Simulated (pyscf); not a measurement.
7 gas-phase steps of one pattern: hydrogen abstraction on the doublet surface, H–H broken and H–O formed. Structures and frequencies: ωB97X-D3(BJ)/def2-SVP in PySCF. Electronic energies in eV, from the separated reactants; ΔE‡ and ΔE at ωB97M-D3(BJ)/def2-TZVP. Rows were drawn at random from the steps of this pattern with a verified saddle, stable references and no exit in the data more than 5 kcal/mol lower.

| row | step | ΔE | ΔE‡ |
|---|---|---|---|
| 1 | •O–Si(Cl)(Cl)–Cl + H₂ → HO–Si(Cl)(Cl)–Cl + H• | -0.81 | 0.11 |
| 2 | •O–Si(OH)(OH)–OH + H₂ → HO–Si(OH)(OH)–OH + H• | -0.77 | 0.22 |
| 3 | •O–B(F)–F + H₂ -> HO–B(F)–F + H• | -0.72 | 0.20 |
| 4 | [O=Si–F]• + H₂ -> HO–Si:–F [singlet] + H• | +0.05 | 0.71 |
| 5 | [O=SiH]• + H₂ → HO–SiH: [singlet] + H• | +0.76 | 1.18 |
| 6 | •O–P(OH)–OH + H₂ -> HO–P(OH)–OH + H• | +0.78 | ? |
| 7 | •O–PH–OH + H₂ -> HO–PH–OH + H• | +1.00 | 1.32 |

**Question.** Fit ΔE‡ = a + b·ΔE to the other rows and predict row 6.

**Answer.** Over the 6 complete rows the means are -0.08 (ΔE) and 0.62 (ΔE‡); least squares gives b = 0.65 and a = 0.68 eV, with residuals of 0.03 eV (root mean square; largest about 0.04, rows 1 and 2). For row 6: 0.68 + 0.65 × (+0.78) = 1.19 eV. The computed barrier is 1.20 eV, 0.01 over the line. The line follows these rows closely. Each barrier is that of the saddle found.
